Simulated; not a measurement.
**Molecular dynamics of CH6F2N, charge +1**

input.yaml

```yaml
crystal:
  periodic: [false, false, false]
  atoms:
    - { symbol: "N", position_ang: [0.055597, 0.095507, -1.599568] }
    - { symbol: H, position_ang: [0.303266, -0.344254, -0.507951] }
    - { symbol: H, position_ang: [0.869289, 0.653567, -1.994192] }
    - { symbol: H, position_ang: [-0.792789, 0.735874, -1.586597] }
    - { symbol: H, position_ang: [-0.150367, -0.686355, -2.289117] }
    - { symbol: F, position_ang: [-1.190676, 0.547821, 1.138193] }
    - { symbol: C, position_ang: [-0.072017, -0.048227, 1.693171] }
    - { symbol: F, position_ang: [0.586356, -0.853205, 0.60054] }
    - { symbol: H, position_ang: [0.704914, 0.705013, 2.042791] }
    - { symbol: H, position_ang: [-0.313374, -0.805742, 2.502829] }
total_charge: 1
basis:
  gaussian: { orbitals: STO-3G }
hamiltonian:
  xc: revpbe
  dispersion: d4
md:
  timestep: 4.0
  n_steps: 40
  ensemble: nvt_langevin
  temperature: 700.0
  initial_velocities: maxwell_boltzmann
  seed: 917350
  friction: 0.005
scf:
  lower_state_search: "off"
```

Command:

```bash
$ dft run input.yaml --threads 1 --pin off --max-ram 2048MiB --backend cpu --events-out ev --progress --plain --runs-dir out
```

It starts from a relaxed structure.

Output, in part (step lines, the closing report, with atoms numbered from 0):

```
md step     0: t =     0.00 fs  T =   630.0 K  F+E_penalty+E_count = -7940.44735582 eV  E_kin = 0.814338 eV  (13 SCF iters)
md step    33: t =   132.00 fs  T = 427112.1 K  F+E_penalty+E_count = -7886.48961418 eV  E_kin = 552.085109 eV  (174 SCF iters)
md step    34: t =   136.00 fs  T = 410580.9 K  F+E_penalty+E_count = -7886.49221409 eV  E_kin = 530.716860 eV  (158 SCF iters)
md step    35: t =   140.00 fs  T = 392949.9 K  F+E_penalty+E_count = -7886.49485782 eV  E_kin = 507.926980 eV  (175 SCF iters)
md step    36: t =   144.00 fs  T = 377516.9 K  F+E_penalty+E_count = -7886.49742560 eV  E_kin = 487.978342 eV  (212 SCF iters)
md step    37: t =   148.00 fs  T = 363241.0 K  F+E_penalty+E_count = -7886.49984532 eV  E_kin = 469.525308 eV  (209 SCF iters)
md step    38: t =   152.00 fs  T = 348358.4 K  F+E_penalty+E_count = -7886.50209766 eV  E_kin = 450.288076 eV  (208 SCF iters)
md step    39: t =   156.00 fs  T = 332843.8 K  F+E_penalty+E_count = -7886.50419643 eV  E_kin = 430.233944 eV  (204 SCF iters)
[... lines left out ...]
md step    40: t =   160.00 fs  T = 319179.8 K  F+E_penalty+E_count = -7886.50616487 eV  E_kin = 412.571870 eV  (107 SCF iters)
Total energy: -7886.50623964 eV, -289.8237586407 hartree
Atom 0 at     7.498399   -15.127311    -4.969640 Å, force     0.000436    -0.000373     0.000075 eV/Å
Atom 1 at   -19.750866   -60.103258    41.245870 Å, force    -0.000050    -0.000309     0.000314 eV/Å
Atom 2 at    85.235332    24.247219   -23.052075 Å, force     0.000074     0.000027    -0.000011 eV/Å
Atom 3 at  -175.934157   213.604604    36.492388 Å, force    -0.000008     0.000010     0.000002 eV/Å
Atom 4 at   -18.055875     7.717247   -26.459052 Å, force    -0.000006     0.000803     0.000011 eV/Å
Atom 5 at    -4.207066     1.755373     3.635258 Å, force    -0.000376     0.000202     0.000417 eV/Å
Atom 6 at   -20.721189   -11.695018   -30.452457 Å, force    -0.000451    -0.000722    -0.000613 eV/Å
Atom 7 at     2.503986     1.034643    -0.802038 Å, force     0.000381     0.000228    -0.000076 eV/Å
Atom 8 at   282.331033   154.889405   353.420370 Å, force     0.000003     0.000002     0.000004 eV/Å
Atom 9 at   -18.140699   -47.590709    28.702607 Å, force    -0.000004     0.000130    -0.000122 eV/Å
Dipole moment:     7.493880    20.140697    24.837201 e Å
```

The steps, from the saved trajectory:

```json
{"time (fs)": "0.0", "T (K)": "630", "potential energy less start (eV)": "0.000"}
{"time (fs)": "4.0", "T (K)": "620", "potential energy less start (eV)": "1.484"}
{"time (fs)": "8.0", "T (K)": "74753", "potential energy less start (eV)": "16.565"}
{"time (fs)": "12.0", "T (K)": "330610", "potential energy less start (eV)": "24.356"}
{"time (fs)": "16.0", "T (K)": "337326", "potential energy less start (eV)": "33.084"}
{"time (fs)": "20.0", "T (K)": "547454", "potential energy less start (eV)": "53.858"}
{"time (fs)": "24.0", "T (K)": "1248908", "potential energy less start (eV)": "39.206"}
{"time (fs)": "28.0", "T (K)": "1198453", "potential energy less start (eV)": "51.722"}
{"time (fs)": "32.0", "T (K)": "1150218", "potential energy less start (eV)": "53.359"}
{"time (fs)": "36.0", "T (K)": "1106529", "potential energy less start (eV)": "53.113"}
{"time (fs)": "40.0", "T (K)": "1062153", "potential energy less start (eV)": "52.501"}
{"time (fs)": "44.0", "T (K)": "1020905", "potential energy less start (eV)": "51.113"}
{"time (fs)": "48.0", "T (K)": "983988", "potential energy less start (eV)": "49.085"}
{"time (fs)": "52.0", "T (K)": "942283", "potential energy less start (eV)": "54.217"}
{"time (fs)": "56.0", "T (K)": "909501", "potential energy less start (eV)": "49.157"}
{"time (fs)": "60.0", "T (K)": "874500", "potential energy less start (eV)": "51.255"}
{"time (fs)": "64.0", "T (K)": "839633", "potential energy less start (eV)": "52.522"}
{"time (fs)": "68.0", "T (K)": "806813", "potential energy less start (eV)": "53.039"}
{"time (fs)": "72.0", "T (K)": "771153", "potential energy less start (eV)": "53.269"}
{"time (fs)": "76.0", "T (K)": "741364", "potential energy less start (eV)": "53.366"}
{"time (fs)": "80.0", "T (K)": "712945", "potential energy less start (eV)": "53.389"}
{"time (fs)": "84.0", "T (K)": "688053", "potential energy less start (eV)": "53.331"}
{"time (fs)": "88.0", "T (K)": "659274", "potential energy less start (eV)": "53.159"}
{"time (fs)": "92.0", "T (K)": "633666", "potential energy less start (eV)": "52.815"}
{"time (fs)": "96.0", "T (K)": "611782", "potential energy less start (eV)": "52.029"}
{"time (fs)": "100.0", "T (K)": "588948", "potential energy less start (eV)": "50.284"}
{"time (fs)": "104.0", "T (K)": "567086", "potential energy less start (eV)": "48.965"}
{"time (fs)": "108.0", "T (K)": "544248", "potential energy less start (eV)": "56.208"}
{"time (fs)": "112.0", "T (K)": "532150", "potential energy less start (eV)": "50.873"}
{"time (fs)": "116.0", "T (K)": "507935", "potential energy less start (eV)": "53.444"}
{"time (fs)": "120.0", "T (K)": "486781", "potential energy less start (eV)": "53.890"}
{"time (fs)": "124.0", "T (K)": "466147", "potential energy less start (eV)": "53.955"}
{"time (fs)": "128.0", "T (K)": "444699", "potential energy less start (eV)": "53.960"}
{"time (fs)": "132.0", "T (K)": "427112", "potential energy less start (eV)": "53.958"}
{"time (fs)": "136.0", "T (K)": "410581", "potential energy less start (eV)": "53.955"}
{"time (fs)": "140.0", "T (K)": "392950", "potential energy less start (eV)": "53.952"}
{"time (fs)": "144.0", "T (K)": "377517", "potential energy less start (eV)": "53.950"}
{"time (fs)": "148.0", "T (K)": "363241", "potential energy less start (eV)": "53.948"}
{"time (fs)": "152.0", "T (K)": "348358", "potential energy less start (eV)": "53.945"}
{"time (fs)": "156.0", "T (K)": "332844", "potential energy less start (eV)": "53.943"}
{"time (fs)": "160.0", "T (K)": "319180", "potential energy less start (eV)": "53.941"}
```

All steps were run. The temperature shot up to 1.2e+06 K, far beyond the bath's, so the integration failed: the time step of 4 fs is too long for the fastest motions that this run met, and the later frames carry no physical meaning.

Parted: N1–H2 1.20 → 70.01 Å, N1–H3 1.06 → 89.00 Å, N1–H4 1.06 → 296.12 Å, N1–H5 1.06 → 40.46 Å, F6–C7 1.38 → 40.19 Å, C7–F8 1.51 → 39.76 Å. It ends as C + F + F + H + H + H + H + H + H + N (total charge +1). Pairs count as bonded within 1.25 times the sum of covalent radii (0.12 Å more for H–H).

Last frame:

```xyz
10
Properties=species:S:1:pos:R:3
N 7.498 -15.127 -4.970
H -19.751 -60.103 41.246
H 85.235 24.247 -23.052
H -175.934 213.605 36.492
H -18.056 7.717 -26.459
F -4.207 1.755 3.635
C -20.721 -11.695 -30.453
F 2.504 1.035 -0.802
H 282.331 154.889 353.420
H -18.141 -47.591 28.703
```

The run took 120 s on 1 thread of Arm Neoverse V1, with other jobs on the host, peak memory 0.081 GiB.
